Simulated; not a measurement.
CaCO3 (R-3c, No. 167), treated with r²SCAN+rVV10 (PAW).

Input file:

Input:
```yaml
crystal:
  lattice:
    - [5.7835167739, -2.4966723284, -0.022591001]
    - [5.7835167739, 2.4966723284, -0.022591001]
    - [4.7221090388, 0.0, 4.1694886459]
  atoms:
    - { symbol: Ca, position: [0.0, 0.0, 0.0] }
    - { symbol: Ca, position: [0.5, 0.5, 0.5] }
    - { symbol: C, position: [0.25, 0.25, 0.25] }
    - { symbol: C, position: [0.75, 0.75, 0.75] }
    - { symbol: O, position: [0.9924481055, 0.5075518945, 0.25] }
    - { symbol: O, position: [0.25, 0.9924481055, 0.5075518945] }
    - { symbol: O, position: [0.5075518945, 0.25, 0.9924481055] }
    - { symbol: O, position: [0.0075518945, 0.4924481055, 0.75] }
    - { symbol: O, position: [0.75, 0.0075518945, 0.4924481055] }
    - { symbol: O, position: [0.4924481055, 0.75, 0.0075518945] }
basis:
  ecutwfc: 560
  ecutrho_ratio: 4
  xc_grid: 3
kpoints:
  mp_grid: { grid: [8, 8, 8] }
  band_path:
    path:
      - [0.0, 0.0, 0.0]
      - [-0.1, -0.1, -0.1]
      - [-0.2, -0.2, -0.2]
      - [-0.3, -0.3, -0.3]
      - [-0.4, -0.4, -0.4]
      - [-0.5, -0.5, -0.5]
      - [-0.5, -0.458689, -0.541311]
      - [-0.5, -0.417377, -0.582623]
      - [-0.5, -0.376066, -0.623934]
      - [-0.5, -0.334755, -0.665245]
      - [-0.5, -0.293443, -0.706557]
      - [-0.5, -0.252132, -0.747868]
      - [-0.5, -0.210821, -0.789179]
      - [-0.210821, 0.210821, -0.5]
      - [-0.158116, 0.158116, -0.5]
      - [-0.10541, 0.10541, -0.5]
      - [-0.052705, 0.052705, -0.5]
      - [0.0, 0.0, -0.5]
      - [0.0, 0.0, -0.428571]
      - [0.0, 0.0, -0.357143]
      - [0.0, 0.0, -0.285714]
      - [0.0, 0.0, -0.214286]
      - [0.0, 0.0, -0.142857]
      - [0.0, 0.0, -0.071429]
      - [0.0, 0.044426, -0.044426]
      - [0.0, 0.088853, -0.088853]
      - [0.0, 0.133279, -0.133279]
      - [0.0, 0.177705, -0.177705]
      - [0.0, 0.222131, -0.222131]
      - [0.0, 0.266558, -0.266558]
      - [0.0, 0.310984, -0.310984]
      - [0.0, 0.35541, -0.35541]
      - [-0.35541, 0.0, -0.64459]
      - [-0.403607, 0.0, -0.596393]
      - [-0.451803, 0.0, -0.548197]
      - [-0.5, 0.0, -0.5]
      - [-0.4375, 0.0, -0.4375]
      - [-0.375, 0.0, -0.375]
      - [-0.3125, 0.0, -0.3125]
      - [-0.25, 0.0, -0.25]
      - [-0.1875, 0.0, -0.1875]
      - [-0.125, 0.0, -0.125]
      - [-0.0625, 0.0, -0.0625]
    npoints: 1
hamiltonian:
  xc: r2scan
  dispersion: rvv10
  pseudopotentials: { kind: paw }
scf:
  occupations: { method: fermi_dirac, width: 0.01 }
  convergence: { dr2_threshold: 0.000000001 }
output:
  forces: true
  stress: true
  eigenvalues: true
  write_bands: true
```

From the output:

```
Crystal: 10 atoms, lattice volume = 120.944 Å³
Basis set: ecut = 560 eV, 3699 PW (Γ), exchange–correlation on 150×150×150 points (27 copies of the dense FFT grid, shifted against one another)
Bands: 42, of which v1, the nominal top of the filled ones, is band 32 counted from 1 (31 counted from 0)
Symmetry: 12 space group operations
Space group: R-3c (ITA 167), of the structure as read, at distance tolerance 4.9e-5 Å
k-points: 65 of 512
Functional: x = r2scan, c = r2scan + rvv10(b = 11.95, C = 0.0093); τ floored in thin density (d = 2e-4 eV/Å³)
SCF iter   1: F=—  HF=-7563.228025 eV  |F-HF|=—  |Δ(HF+E_count)|=         —  Δρ=9.49e-3  dr2=8.71e-2  dr2_τ=9.89e-1
SCF iter   2: F=—  HF=-7563.441099 eV  |F-HF|=—  |Δ(HF+E_count)|=   2.13e-1  Δρ=4.60e-3  dr2=1.16e-2  dr2_τ=2.68e-3
  ...
SCF iter   7: F=—  HF=-7563.437533 eV  |F-HF|=—  |Δ(HF+E_count)|=   9.38e-8  Δρ=2.42e-6  dr2=4.93e-9  dr2_τ=8.32e-10
SCF iter   8: F=-7563.437533 eV  HF=-7563.437533 eV  |F-HF|=4.00e-11  |Δ(HF+E_count)|=   2.65e-9  Δρ=5.29e-7  dr2=2.57e-10  dr2_τ=4.57e-11
SCF 1 converged in 8 iterations: F = -7563.437533 eV  dr2 = 2.57e-10
SCF converged after 8 iterations
Free energy (F): -7563.437533 eV
Internal energy: -7563.437533 eV  (E = F + TS)
E sigma→0 (E₀):  -7563.437533 eV
Fermi energy:    7.303476 eV
--- Forces (eV/Å), atoms counted from 1 ---
  atom   1  Ca     0.00000000     0.00000000     0.00000000
  atom   2  Ca     0.00000000    -0.00000000     0.00000000
  atom   3  C      0.00000000    -0.00000000    -0.00000000
  atom   4  C     -0.00000000     0.00000000     0.00000000
  atom   5  O      0.00000000     0.00037634    -0.00000000
  atom   6  O     -0.00008000    -0.00018817     0.00031595
  atom   7  O      0.00008000    -0.00018817    -0.00031595
  atom   8  O     -0.00000000    -0.00037634     0.00000000
  atom   9  O      0.00008000     0.00018817    -0.00031595
  atom  10  O     -0.00008000     0.00018817     0.00031595
--- Stress (GPa, compression-positive) ---
       -0.006809       0.000000      -0.002485
        0.000000       0.003005      -0.000000
       -0.002485      -0.000000       0.002376
  P = ⅓ Tr σ = -0.0005 GPa (-0.005 kbar)
```

The PAW data were made under PBE.

Cost on a shared machine: around 50 core-seconds (rough).
